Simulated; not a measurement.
Consider the isomerisation: `C=C(O)CCl` → `C=C(Cl)OC`.

Calculated with an electronic-structure code (gas phase, PBE0-D4/def2-TZVP geometries, no zero-point term in ΔE). CBS: MP2 limit from def2 TZ/QZ plus the TZ coupled-cluster correction, frozen cores. Functionals use def2-TZVPP. B3LYP here is the variant with VWN-RPA as its local correlation; programs differ in this. Each species was taken in one conformer, which may not be the lowest.

Question: Is it downhill or uphill in electronic energy at CCSD(T)/CBS, and by how much? (Estimate.)

Answer: The calculation gave: Uphill: ΔE = +55.4 kJ/mol.

Question: What do these levels give: B3LYP-D4, ωB97X-V, ωB97M-V, B2PLYP, PBE, MP2/def2-QZVPP? (An estimate is asked.)

Answer: the program gave: B3LYP-D4 48.0, ωB97X-V 50.3, ωB97M-V 52.5, B2PLYP 50.5, PBE 47.6, MP2/def2-QZVPP 56.2 kJ/mol.

Largest T1 diagnostic among the species: 0.011.

From PBE to PBE0 (25 % exact exchange), in def2-TZVPP and without D4, ΔE moves by +4.8 kJ/mol.

Wall-clock times of runs on species here (10 atoms): PBE0-D4/def2-TZVPP single point (2 runs), 2.1 to 2.6 s each; PBE0-D4/def2-TZVP vibrational analysis, 2.6 min. They ran on 4 threads of Arm Neoverse V2 or virtual AMD Turin. The hosts were shared, so the times are rough. The program was a development build.
